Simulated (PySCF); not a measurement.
C2H3N3.
SMILES with atom numbers: `[cH:1]1[cH:2][nH:3][n:4][n:5]1` (hydrogens: H6 on C1; H7 on C2; H8 on N3)

Theory: core-valence-separated Tamm–Dancoff BHandHLYP/aug-pcX-1 (pcseg-1 on H) in PySCF, non-relativistic, gas phase, PBE0-D3(BJ)/def2-SVP geometry.

Computed carbon K-edge spectrum, Gaussian lines of 0.8 eV full width, highest printed point 100; it ends one width below the last computed root. BHandHLYP without relativity tends to put these K edges a few eV too low, so spacings mean more than positions.

```csv
photon energy (eV),absorption
283.1,0
283.2,1
283.3,3
283.4,6
283.5,11
283.6,19
283.7,31
283.8,47
283.9,64
284.0,81
284.1,94
284.2,100
284.3,98
284.4,88
284.5,72
284.6,55
284.7,38
284.8,24
284.9,14
285.0,8
285.1,4
285.2,2
285.3,1
285.4,1
285.5,1
285.6,1
285.7,1
285.8,2
285.9,3
286.0,5
286.1,7
286.2,11
286.3,15
286.4,19
286.5,23
286.6,26
286.7,27
286.8,25
286.9,22
287.0,18
287.1,14
287.2,11
287.3,8
287.4,7
287.5,7
287.6,7
287.7,8
```

**Question.** Where are the maxima, and which lines make them up?

**Answer.** 2 maxima:
- 284.2 eV: C1 (aromatic CH next to a ring nitrogen), 284.25 eV, f = 0.077, 1s→π*, 61 % of the height at the exact maximum; C2 (aromatic CH next to a ring nitrogen), 284.18 eV, f = 0.050, 1s→π*, 39 % of the height at the exact maximum
- 286.7 eV: C2 (aromatic CH next to a ring nitrogen), 286.71 eV, f = 0.019, 57 % of the height at the exact maximum; C1 (aromatic CH next to a ring nitrogen), 286.63 eV, f = 0.014, 41 % of the height at the exact maximum

Roots within 0.03 eV on the same or equivalent atoms count as one line; shares under 12 % aren't listed.

Vibrational structure and lifetime widths aren't in the curve. The ionisation threshold wasn't computed; near and above it a finite basis only mimics Rydberg series and continuum.

Time: 7.2 s wall; peak memory 0.75 GiB. Hardware: Arm Neoverse V1, one thread (shared host).
